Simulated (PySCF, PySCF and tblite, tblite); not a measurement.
# C2H4O2: conformers and averaged spectra, part 2 of 2

PySCF and tblite. Atoms count from 0. The steps go on from the part before.

## 12. Averages: properties at PBE0/pcSseg-1 in chloroform

Job settings and geometry (Å):

```
{"job": {"study": "conf", "smiles": "COC=O", "search": {"seed": 5733, "n_embed": 90, "ff_keep": 14, "window": 4.0, "nmax": 5, "temps": [180, 230, 298.15, 330, 400], "t_ref": 298.15, "order": 0.002, "geom": true}, "level": {"nmr": {"xc": "PBE0", "basis": "pcSseg-1", "solvent": "chloroform"}, "sp": {"xc": "PBE0", "basis": "def2-TZVP", "solvent": "chloroform"}}, "kind": "conf"}, "charge": 0, "multiplicity": 1}
C     -1.007706    -0.172929    -0.040638
O      0.263836    -0.423863    -0.621208
C      1.295793     0.177644    -0.036734
O      1.230487     0.898360     0.916840
H     -1.251106     0.899048    -0.081623
H     -1.733755    -0.748918    -0.625104
H     -1.027021    -0.492981     1.011778
H      2.229315    -0.094861    -0.571585
```

Output:

```text
conformer  sym    E(xTB)   E(DFT)   G(298.15 K)  weight  dipole/D
    1     Cs      0.000    0.000    0.000   1.0000    2.270

mean shielding (ppm) by class
class atoms           180 K      230 K   298.15 K      330 K      400 K
  0 C  0            132.964    132.964    132.964    132.964    132.964
  1 O  1            135.361    135.361    135.361    135.361    135.361
  2 C  2             16.782     16.782     16.782     16.782     16.782
  3 O  3            -97.406    -97.406    -97.406    -97.406    -97.406
  4 H  4,5,6         27.471     27.471     27.471     27.471     27.471
  5 H  7             23.354     23.354     23.354     23.354     23.354
```

Against the first level, at 298 K (shifts, ppm; largest changes first):

| atoms | PBE0/pcSseg-1 | PBE0/pcSseg-1 in chloroform | change |
| --- | --- | --- | --- |
| O3 | 454.5 | 438.4 | -16.2 |
| O1 | 195.8 | 205.6 | +9.8 |
| C2 | 164.9 | 168.4 | +3.5 |
| C0 | 51.3 | 52.2 | +0.9 |
| H7 | 7.79 | 7.89 | +0.11 |
| H4, H5, H6 | 3.67 | 3.78 | +0.10 |

Weights: from PBE0/def2-TZVP energies 1: 100 %; from PBE0/def2-TZVP in chloroform energies 1: 100 % (with a dispersion term where the level has one and the same thermal terms, so they don't follow from the SCF energies alone).

## 13. Shieldings, conformer 1: PBE0/pcSseg-1 in acetone

Job settings and geometry (Å):

```
{"job": {"xc": "PBE0", "basis": "pcSseg-1", "solvent": "acetone", "kind": "nmr", "pop": false}, "charge": 0, "multiplicity": 1}
C     -1.007706    -0.172929    -0.040638
O      0.263836    -0.423863    -0.621208
C      1.295793     0.177644    -0.036734
O      1.230487     0.898360     0.916840
H     -1.251106     0.899048    -0.081623
H     -1.733755    -0.748918    -0.625104
H     -1.027021    -0.492981     1.011778
H      2.229315    -0.094861    -0.571585
```

Output:

```text
coarse grid: 6824 points
cycle   1  E = -228.6373131400  dE =  5.806e-01  |g| = 8.021e-01  |ddm| = 2.339e+00
cycle   2  E = -228.4203213576  dE =  2.170e-01  |g| = 1.355e+00  |ddm| = 1.096e+00
cycle   3  E = -228.7471402996  dE = -3.268e-01  |g| = 1.721e-01  |ddm| = 7.589e-01
cycle   4  E = -228.7517374974  dE = -4.597e-03  |g| = 6.758e-02  |ddm| = 1.226e-01
cycle   5  E = -228.7524956298  dE = -7.581e-04  |g| = 7.973e-03  |ddm| = 3.386e-02
cycle   6  E = -228.7525085732  dE = -1.294e-05  |g| = 2.332e-03  |ddm| = 6.369e-03
cycle   7  E = -228.7525096166  dE = -1.043e-06  |g| = 4.504e-04  |ddm| = 1.582e-03
final grid: 66320 points
cycle   8  E = -228.7969000089  dE = -6.962e-06  |g| = 1.142e-02  |ddm| = 1.360e-02
cycle   9  E = -228.7968745732  dE =  2.544e-05  |g| = 1.674e-02  |ddm| = 1.283e-02
cycle  10  E = -228.7969224811  dE = -4.791e-05  |g| = 1.309e-03  |ddm| = 7.806e-03
cycle  11  E = -228.7969227962  dE = -3.150e-07  |g| = 2.527e-04  |ddm| = 7.255e-04
cycle  12  E = -228.7969228056  dE = -9.420e-09  |g| = 1.062e-04  |ddm| = 1.940e-04
cycle  13  E = -228.7969228078  dE = -2.252e-09  |g| = 1.231e-05  |ddm| = 6.759e-05
cycle  14  E = -228.7969228079  dE = -3.030e-11  |g| = 3.386e-06  |ddm| = 1.084e-05
converged SCF energy = -228.7969228079

GIAO shielding tensors (ppm)
atom      isotropic    diamagn.    paramagn.     s11        s22        s33       span
  0 C      132.961     247.127    -114.166    102.032    119.530    177.321     75.288
  1 O      134.423     398.177    -263.754    -64.705    226.045    241.930    306.635
  2 C       15.882     247.682    -231.800    -81.414     52.526     76.534    157.948
  3 O      -90.218     402.680    -492.898   -363.584   -217.268    310.198    673.782
  4 H       27.469      29.782      -2.313     24.173     25.346     32.889      8.716
  5 H       27.406      28.581      -1.175     23.792     26.119     32.307      8.516
  6 H       27.437      29.826      -2.390     24.164     25.349     32.796      8.632
  7 H       23.309      26.490      -3.180     19.086     23.579     27.263      8.176
```

Wall time 3.1 s (1 thread of Arm Neoverse V2, shared host); peak memory 0.41 GiB.

In short: HOMO -8.45 eV, LUMO 0.15 eV; dipole 2.31 D.

## 14. Single-point energy, conformer 1: PBE0/def2-TZVP in acetone

Changed since step 13:

```diff
@@ -1,2 +1,2 @@
-{"job": {"xc": "PBE0", "basis": "pcSseg-1", "solvent": "acetone", "kind": "nmr", "pop": false}, "charge": 0, "multiplicity": 1}
+{"job": {"xc": "PBE0", "basis": "def2-TZVP", "solvent": "acetone", "kind": "sp"}, "charge": 0, "multiplicity": 1}
 C     -1.007706    -0.172929    -0.040638
```

Output:

```text
coarse grid: 6824 points
cycle   1  E = -228.7961416656  dE =  5.781e-01  |g| = 8.165e-01  |ddm| = 2.047e+00
cycle   2  E = -228.5568395068  dE =  2.393e-01  |g| = 1.413e+00  |ddm| = 1.210e+00
cycle   3  E = -228.9090262838  dE = -3.522e-01  |g| = 1.756e-01  |ddm| = 8.757e-01
cycle   4  E = -228.9136540764  dE = -4.628e-03  |g| = 7.456e-02  |ddm| = 1.173e-01
cycle   5  E = -228.9145718362  dE = -9.178e-04  |g| = 8.710e-03  |ddm| = 3.633e-02
cycle   6  E = -228.9145865662  dE = -1.473e-05  |g| = 2.450e-03  |ddm| = 6.099e-03
cycle   7  E = -228.9145877267  dE = -1.161e-06  |g| = 5.298e-04  |ddm| = 1.997e-03
final grid: 66320 points
cycle   8  E = -228.9108663819  dE = -2.548e-05  |g| = 1.099e-02  |ddm| = 2.971e-02
cycle   9  E = -228.9108422933  dE =  2.409e-05  |g| = 1.620e-02  |ddm| = 1.172e-02
cycle  10  E = -228.9108867093  dE = -4.442e-05  |g| = 1.457e-03  |ddm| = 7.429e-03
cycle  11  E = -228.9108870825  dE = -3.732e-07  |g| = 3.417e-04  |ddm| = 8.239e-04
cycle  12  E = -228.9108870973  dE = -1.481e-08  |g| = 1.663e-04  |ddm| = 2.416e-04
cycle  13  E = -228.9108871028  dE = -5.470e-09  |g| = 1.737e-05  |ddm| = 9.350e-05
cycle  14  E = -228.9108871028  dE = -5.730e-11  |g| = 4.800e-06  |ddm| = 1.418e-05
converged SCF energy = -228.9108871028
```

It took 3.6 s on 1 thread of Arm Neoverse V2, shared host; peak memory 0.56 GiB.

In short: HOMO -8.48 eV, LUMO 0.05 eV; dipole 2.38 D.

## 15. Averages: properties at PBE0/pcSseg-1 in acetone

Job settings and geometry (Å):

```
{"job": {"study": "conf", "smiles": "COC=O", "search": {"seed": 5733, "n_embed": 90, "ff_keep": 14, "window": 4.0, "nmax": 5, "temps": [180, 230, 298.15, 330, 400], "t_ref": 298.15, "order": 0.002, "geom": true}, "level": {"nmr": {"xc": "PBE0", "basis": "pcSseg-1", "solvent": "acetone"}, "sp": {"xc": "PBE0", "basis": "def2-TZVP", "solvent": "acetone"}}, "kind": "conf"}, "charge": 0, "multiplicity": 1}
C     -1.007706    -0.172929    -0.040638
O      0.263836    -0.423863    -0.621208
C      1.295793     0.177644    -0.036734
O      1.230487     0.898360     0.916840
H     -1.251106     0.899048    -0.081623
H     -1.733755    -0.748918    -0.625104
H     -1.027021    -0.492981     1.011778
H      2.229315    -0.094861    -0.571585
```

Output:

```text
conformer  sym    E(xTB)   E(DFT)   G(298.15 K)  weight  dipole/D
    1     Cs      0.000    0.000    0.000   1.0000    2.384

mean shielding (ppm) by class
class atoms           180 K      230 K   298.15 K      330 K      400 K
  0 C  0            132.961    132.961    132.961    132.961    132.961
  1 O  1            134.423    134.423    134.423    134.423    134.423
  2 C  2             15.882     15.882     15.882     15.882     15.882
  3 O  3            -90.218    -90.218    -90.218    -90.218    -90.218
  4 H  4,5,6         27.437     27.437     27.437     27.437     27.437
  5 H  7             23.309     23.309     23.309     23.309     23.309
```

Against the first level, at 298 K (shifts, ppm; largest changes first):

```
     atoms  PBE0/pcSseg-1  PBE0/pcSseg-1 in acetone  change
        O3          454.5                     433.0   -21.6
        O1          195.8                     208.3   +12.5
        C2          164.9                     169.5    +4.7
        C0           51.3                      52.5    +1.1
        H7           7.79                      7.93   +0.15
H4, H5, H6           3.67                      3.80   +0.13
```

Weights: from PBE0/def2-TZVP energies 1: 100 %; from PBE0/def2-TZVP in acetone energies 1: 100 % (with a dispersion term where the level has one and the same thermal terms, so they don't follow from the SCF energies alone).

## 16. Shieldings, conformer 1: PBE0/pcSseg-1 in water

Changed since step 14:

```diff
@@ -1,2 +1,2 @@
-{"job": {"xc": "PBE0", "basis": "def2-TZVP", "solvent": "acetone", "kind": "sp"}, "charge": 0, "multiplicity": 1}
+{"job": {"xc": "PBE0", "basis": "pcSseg-1", "solvent": "water", "kind": "nmr", "pop": false}, "charge": 0, "multiplicity": 1}
 C     -1.007706    -0.172929    -0.040638
```

Output:

```text
coarse grid: 6824 points
cycle   1  E = -228.6382242253  dE =  5.797e-01  |g| = 8.010e-01  |ddm| = 2.339e+00
cycle   2  E = -228.4248567934  dE =  2.134e-01  |g| = 1.348e+00  |ddm| = 1.087e+00
cycle   3  E = -228.7477899544  dE = -3.229e-01  |g| = 1.690e-01  |ddm| = 7.509e-01
cycle   4  E = -228.7521992936  dE = -4.409e-03  |g| = 6.704e-02  |ddm| = 1.204e-01
cycle   5  E = -228.7529451380  dE = -7.458e-04  |g| = 7.893e-03  |ddm| = 3.363e-02
cycle   6  E = -228.7529578133  dE = -1.268e-05  |g| = 2.296e-03  |ddm| = 6.296e-03
cycle   7  E = -228.7529588262  dE = -1.013e-06  |g| = 4.396e-04  |ddm| = 1.558e-03
final grid: 66320 points
cycle   8  E = -228.7973479148  dE = -7.004e-06  |g| = 1.141e-02  |ddm| = 1.359e-02
cycle   9  E = -228.7973227140  dE =  2.520e-05  |g| = 1.670e-02  |ddm| = 1.280e-02
cycle  10  E = -228.7973703606  dE = -4.765e-05  |g| = 1.278e-03  |ddm| = 7.769e-03
cycle  11  E = -228.7973706619  dE = -3.014e-07  |g| = 2.481e-04  |ddm| = 7.094e-04
cycle  12  E = -228.7973706709  dE = -8.929e-09  |g| = 1.073e-04  |ddm| = 1.912e-04
cycle  13  E = -228.7973706732  dE = -2.283e-09  |g| = 1.227e-05  |ddm| = 6.779e-05
cycle  14  E = -228.7973706732  dE = -3.217e-11  |g| = 3.361e-06  |ddm| = 1.078e-05
converged SCF energy = -228.7973706732

GIAO shielding tensors (ppm)
atom      isotropic    diamagn.    paramagn.     s11        s22        s33       span
  0 C      132.963     247.153    -114.190    101.963    119.542    177.384     75.421
  1 O      134.200     398.192    -263.991    -65.232    225.587    242.246    307.478
  2 C       15.659     247.647    -231.988    -81.298     51.632     76.643    157.941
  3 O      -88.444     402.762    -491.207   -361.002   -215.022    310.692    671.694
  4 H       27.466      29.781      -2.315     24.170     25.340     32.889      8.718
  5 H       27.388      28.563      -1.176     23.770     26.097     32.297      8.527
  6 H       27.434      29.826      -2.392     24.162     25.344     32.796      8.634
  7 H       23.298      26.461      -3.163     19.068     23.578     27.247      8.179
```

Run time: 3.1 s. Hardware: 1 thread of Arm Neoverse V2, shared host; peak memory 0.41 GiB.

This run: HOMO -8.46 eV, LUMO 0.15 eV; dipole 2.34 D.

## 17. Single-point energy, conformer 1: PBE0/def2-TZVP in water

Changed since step 16:

```diff
@@ -1,2 +1,2 @@
-{"job": {"xc": "PBE0", "basis": "pcSseg-1", "solvent": "water", "kind": "nmr", "pop": false}, "charge": 0, "multiplicity": 1}
+{"job": {"xc": "PBE0", "basis": "def2-TZVP", "solvent": "water", "kind": "sp"}, "charge": 0, "multiplicity": 1}
 C     -1.007706    -0.172929    -0.040638
```

Output:

```text
coarse grid: 6824 points
cycle   1  E = -228.7970243234  dE =  5.772e-01  |g| = 8.156e-01  |ddm| = 2.047e+00
cycle   2  E = -228.5613632133  dE =  2.357e-01  |g| = 1.406e+00  |ddm| = 1.201e+00
cycle   3  E = -228.9096614622  dE = -3.483e-01  |g| = 1.725e-01  |ddm| = 8.664e-01
cycle   4  E = -228.9141055654  dE = -4.444e-03  |g| = 7.403e-02  |ddm| = 1.154e-01
cycle   5  E = -228.9150101105  dE = -9.045e-04  |g| = 8.618e-03  |ddm| = 3.608e-02
cycle   6  E = -228.9150245132  dE = -1.440e-05  |g| = 2.418e-03  |ddm| = 6.036e-03
cycle   7  E = -228.9150256450  dE = -1.132e-06  |g| = 5.199e-04  |ddm| = 1.964e-03
final grid: 66320 points
cycle   8  E = -228.9113033284  dE = -2.552e-05  |g| = 1.099e-02  |ddm| = 2.971e-02
cycle   9  E = -228.9112794599  dE =  2.387e-05  |g| = 1.616e-02  |ddm| = 1.169e-02
cycle  10  E = -228.9113236363  dE = -4.418e-05  |g| = 1.428e-03  |ddm| = 7.393e-03
cycle  11  E = -228.9113239956  dE = -3.593e-07  |g| = 3.366e-04  |ddm| = 8.088e-04
cycle  12  E = -228.9113240098  dE = -1.418e-08  |g| = 1.668e-04  |ddm| = 2.390e-04
cycle  13  E = -228.9113240153  dE = -5.475e-09  |g| = 1.732e-05  |ddm| = 9.342e-05
cycle  14  E = -228.9113240153  dE = -5.605e-11  |g| = 4.774e-06  |ddm| = 1.417e-05
converged SCF energy = -228.9113240153
```

Wall time 3.7 s (1 thread of Arm Neoverse V2, shared host); peak memory 0.56 GiB.

This run: HOMO -8.49 eV, LUMO 0.05 eV; dipole 2.41 D.

## 18. The ensemble: properties at PBE0/pcSseg-1 in water

Job settings and geometry (Å):

```
{"job": {"study": "conf", "smiles": "COC=O", "search": {"seed": 5733, "n_embed": 90, "ff_keep": 14, "window": 4.0, "nmax": 5, "temps": [180, 230, 298.15, 330, 400], "t_ref": 298.15, "order": 0.002, "geom": true}, "level": {"nmr": {"xc": "PBE0", "basis": "pcSseg-1", "solvent": "water"}, "sp": {"xc": "PBE0", "basis": "def2-TZVP", "solvent": "water"}}, "kind": "conf"}, "charge": 0, "multiplicity": 1}
C     -1.007706    -0.172929    -0.040638
O      0.263836    -0.423863    -0.621208
C      1.295793     0.177644    -0.036734
O      1.230487     0.898360     0.916840
H     -1.251106     0.899048    -0.081623
H     -1.733755    -0.748918    -0.625104
H     -1.027021    -0.492981     1.011778
H      2.229315    -0.094861    -0.571585
```

Output:

```text
conformer  sym    E(xTB)   E(DFT)   G(298.15 K)  weight  dipole/D
    1     Cs      0.000    0.000    0.000   1.0000    2.413

mean shielding (ppm) by class
class atoms           180 K      230 K   298.15 K      330 K      400 K
  0 C  0            132.963    132.963    132.963    132.963    132.963
  1 O  1              134.2      134.2      134.2      134.2      134.2
  2 C  2             15.659     15.659     15.659     15.659     15.659
  3 O  3            -88.444    -88.444    -88.444    -88.444    -88.444
  4 H  4,5,6         27.429     27.429     27.429     27.429     27.429
  5 H  7             23.298     23.298     23.298     23.298     23.298
```

Against the first level, at 298 K (shifts, ppm; largest changes first):

```
     atoms  PBE0/pcSseg-1  PBE0/pcSseg-1 in water  change
        O3          454.5                   431.6   -22.9
        O1          195.8                   209.0   +13.1
        C2          164.9                   169.8    +5.0
        C0           51.3                    52.5    +1.2
        H7           7.79                    7.94   +0.16
H4, H5, H6           3.67                    3.81   +0.14
```

Weights: from PBE0/def2-TZVP energies 1: 100 %; from PBE0/def2-TZVP in water energies 1: 100 % (with a dispersion term where the level has one and the same thermal terms, so they don't follow from the SCF energies alone).

## 19. What came out

What follows sums up all 2 parts.

```
                           quantity                                                 value
                         conformers  1; the first in weight is no. 1 (Cs), 100 % at 298 K
            root-mean-square dipole                                                1.93 D
averaged ¹³C shifts (PBE0/pcSseg-1)                                       164.9, 51.3 ppm
 averaged ¹H shifts (PBE0/pcSseg-1)                                        7.79, 3.67 ppm
```

The search found one conformer in the window, so the averages are its own values. Going from PBE0/pcSseg-1 to PBE0/pcSseg-1 in cyclohexane moves O3 most, by 8.9 ppm. Going from PBE0/pcSseg-1 to PBE0/pcSseg-1 in chloroform moves O3 most, by 16.2 ppm. Going from PBE0/pcSseg-1 to PBE0/pcSseg-1 in acetone moves O3 most, by 21.6 ppm. Going from PBE0/pcSseg-1 to PBE0/pcSseg-1 in water moves O3 most, by 22.9 ppm.
